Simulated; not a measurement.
## Lattice constants (Å)

A. Li (bcc, Im-3m)
B. Na (bcc, Im-3m)
C. K (bcc, Im-3m)
D. Rb (bcc, Im-3m)
E. Cs (bcc, Im-3m)

Plane-wave PAW calculations with the program, its default PAW set. Each column's cells were relaxed at that level without dispersion, but only loosely: the PBE cells of Li, Na and Rb are the starting cells, which the relaxation left unmoved (in Li and Na at a residual pressure of about -0.05 GPa). These metals are so soft that such a pressure can shift the lattice constant by an amount comparable to the difference between the functionals, so small differences between the columns mean little. Distinct lengths of the conventional cell; for sheets those of the run's cell.

```json
[
 {"system": "A", "PBE": "3.439", "r2SCAN (own geometry)": "3.477"},
 {"system": "B", "PBE": "4.208", "r2SCAN (own geometry)": "…"},
 {"system": "C", "PBE": "5.279", "r2SCAN (own geometry)": "…"},
 {"system": "D", "PBE": "5.700", "r2SCAN (own geometry)": "…"},
 {"system": "E", "PBE": "6.155", "r2SCAN (own geometry)": "…"}
]
```

Task: What belongs in the gaps?

Result: 
- B, r2SCAN (own geometry): 4.225
- C, r2SCAN (own geometry): 5.349
- D, r2SCAN (own geometry): 5.746
- E, r2SCAN (own geometry): 6.264
